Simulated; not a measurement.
Debugging harmonic frequencies at the relaxed geometry of C3H4F, SMILES [CH2]C(=C)F (Python API).

Input file `c3h4f.xyz`:
```text
8

C     1.18020   -0.25970   -0.46950
C     0.00990    0.36150    0.22440
C    -1.23610    0.00970   -0.09820
F     0.21720    1.30440    1.18150
H     2.12530    0.20220   -0.11490
H     1.20820   -1.35080   -0.26470
H    -1.42440   -0.73670   -0.86440
H    -2.08020    0.46940    0.40570
```

Run as a notebook:

**Cell 1**
```python
import dft
import numpy as np
```

**Cell 2**
```python
FUNCTIONAL = "PBE0"
```

**Cell 3**
```python
geometry = dft.Crystal.molecule_from_extxyz("c3h4f.xyz")
```

**Cell 4**
```python
base = (
    geometry.calculation()
    .functional(FUNCTIONAL)
    .spin("collinear", total=1)
)
symbols = [site.symbol for site in geometry.cartesian_sites]
start = np.array([site.position_ang for site in geometry.cartesian_sites], dtype=float)
def progress(event):
    if event["event"] == "relax_step":
        row = event["data"]
        print(f"step {row['step']:3d}  E = {row['lagrangian_ev']:.6f} eV  largest force component {row['allowed_force_max_ev_ang']:.4f} eV/A")
```

**Cell 5**
```python
summary = base.relax(force_tolerance=0.003, max_steps=30).session().plan().execute(on_event=progress).report
end = np.array(summary["positions_ang"])
```
Output:
```text
Traceback (most recent call last):
  File "<cell 5>", line 1, in <module>
    summary = base.relax(force_tolerance=0.003, max_steps=30).session().plan().execute(on_event=progress).report
              ~~~~~~~~~~~~~~~~~~~~~~~~~~~~~~~~~~~~~~~~~~~~~~~~~~~~~~~^^
  ...
dft.RefusalError: crystal.periodic: [false, false, false] — plane waves serve no molecule in free space; run it in a periodic box (the manual's SCF settings, § Molecules in a box). Leave crystal.periodic out and type crystal.lattice, kpoints, scf.occupations.method, an open shell's moments and, for an ion, output.charged_corrections. Or set basis.gaussian
```

Why does it end like this?

The fault: no basis is stated. The change:

```diff
--- before
+++ after
@@
 # %%
+BASIS_SET = "def2-SVP"
 FUNCTIONAL = "PBE0"
@@
     geometry.calculation()
+    .basis(gaussian=BASIS_SET)
     .functional(FUNCTIONAL)
@@
 # %%
-summary = base.relax(force_tolerance=0.003, max_steps=30).session().plan().execute(on_event=progress).report
+summary = base.relax(force_tolerance=0.003, max_steps=100).session().plan().execute(on_event=progress).report
 end = np.array(summary["positions_ang"])
@@
 vibrating = minimum.calculation()
+vibrating = vibrating.basis(gaussian=BASIS_SET)
 vibrating = vibrating.functional(FUNCTIONAL)
```

Notebook, run cell by cell (the value of a cell's last expression is shown):

(earlier cells as before)

**Cell 2**
```python
BASIS_SET = "def2-SVP"
FUNCTIONAL = "PBE0"
```

**Cell 3**
```python
geometry = dft.Crystal.molecule_from_extxyz("c3h4f.xyz")
```

**Cell 4**
```python
base = (
    geometry.calculation()
    .basis(gaussian=BASIS_SET)
    .functional(FUNCTIONAL)
    .spin("collinear", total=1)
)
symbols = [site.symbol for site in geometry.cartesian_sites]
start = np.array([site.position_ang for site in geometry.cartesian_sites], dtype=float)
def progress(event):
    if event["event"] == "relax_step":
        row = event["data"]
        print(f"step {row['step']:3d}  E = {row['lagrangian_ev']:.6f} eV  largest force component {row['allowed_force_max_ev_ang']:.4f} eV/A")
```

**Cell 5**
```python
summary = base.relax(force_tolerance=0.003, max_steps=100).session().plan().execute(on_event=progress).report
end = np.array(summary["positions_ang"])
```
Output:
```text
step   1  E = -5879.472210 eV  largest force component 3.3927 eV/A
step   2  E = -5879.903975 eV  largest force component 2.0096 eV/A
step   3  E = -5880.149583 eV  largest force component 2.4097 eV/A
step   4  E = -5880.308993 eV  largest force component 0.1412 eV/A
step   5  E = -5880.310580 eV  largest force component 0.0237 eV/A
step   6  E = -5880.310791 eV  largest force component 0.0114 eV/A
step   7  E = -5880.310796 eV  largest force component 0.0098 eV/A
step   8  E = -5880.310799 eV  largest force component 0.0008 eV/A
```

**Cell 6**
```python
print("final positions (A) and the move of each atom")
for symbol, xyz, old in zip(symbols, end, start):
    print(f"{symbol:2s} {xyz[0]:10.5f} {xyz[1]:10.5f} {xyz[2]:10.5f}   {np.linalg.norm(xyz - old):7.4f}")
```
Output:
```text
final positions (A) and the move of each atom
C     1.20484   -0.29241   -0.17377    0.2986
C     0.04787    0.34253    0.23624    0.0441
C    -1.25040   -0.03384   -0.05127    0.0656
F     0.20111    1.43923    0.99267    0.2326
H     2.17961    0.10003    0.11752    0.2596
H     1.14779   -1.18892   -0.79059    0.5535
H    -1.44190   -0.91619   -0.66138    0.2716
H    -2.08882    0.54956    0.33048    0.1103
```

**Cell 7**
```python
# same settings at the minimum
minimum = dft.Crystal.molecule()
for symbol, place in zip(symbols, end):
    minimum = minimum.atom(symbol, place.tolist())
vibrating = minimum.calculation()
vibrating = vibrating.basis(gaussian=BASIS_SET)
vibrating = vibrating.functional(FUNCTIONAL)
vibrating = vibrating.spin("collinear", total=1)
vibrating = vibrating.phonons(temperatures=(100, 500, 100))
vib = vibrating.run(threads=1).report["vibrations"]
sums = vib["harmonic_sums"]
modes = [m["omega_inv_cm"] for m in sums["modes_at_gamma"] if m["rigid_motion"] == "no"]
print("frequencies (1/cm):", " ".join(f"{w:.0f}" for w in modes))
print("imaginary modes:", sum(w < 0 for w in modes), " zero-point energy:", round(sums["zero_point_energy_ev"], 4), "eV")
print("T (K)   F_vib (eV)   S_vib (meV/K)   C_vib (meV/K)")
for row in zip(sums["temperatures_k"], sums["vibrational_free_energy_ev"], vib["entropy_ev_per_k"], vib["heat_capacity_ev_per_k"]):
    print(f"{row[0]:6.1f} {row[1]:11.4f} {1000 * row[2]:13.4f} {1000 * row[3]:15.4f}")
```
Output:
```text
frequencies (1/cm): 408 484 496 553 629 727 761 940 941 1006 1308 1373 1472 1521 3197 3202 3319 3321
imaginary modes: 0  zero-point energy: 1.5906 eV
T (K)   F_vib (eV)   S_vib (meV/K)   C_vib (meV/K)
 100.0      1.5906        0.0033          0.0191
 200.0      1.5879        0.0633          0.1944
 300.0      1.5760        0.1827          0.4057
 400.0      1.5507        0.3248          0.5840
 500.0      1.5109        0.4708          0.7237
```

**Cell 8**
```python
# all hydrogen replaced by deuterium
heavier = vibrating.phonons(masses={"H": 2.014102}).run(threads=1).report["vibrations"]["harmonic_sums"]
print("deuterated (1/cm):", " ".join(f"{m['omega_inv_cm']:.0f}" for m in heavier["modes_at_gamma"] if m["rigid_motion"] == "no"))
print("zero-point energy falls by", round(sums["zero_point_energy_ev"] - heavier["zero_point_energy_ev"], 4), "eV")
```
Output:
```text
deuterated (1/cm): 336 371 393 432 516 574 685 758 827 849 1014 1124 1381 1447 2321 2332 2476 2479
zero-point energy falls by 0.3313 eV
```

What to keep in mind:
- Total energies depend on the basis set; only differences at equal settings carry meaning.
- The frequencies are harmonic and unscaled, in a modest basis.
- Wall time of the script: 3.3 min on 1 thread of Arm Neoverse V2 (shared host), peak memory 0.26 GiB.
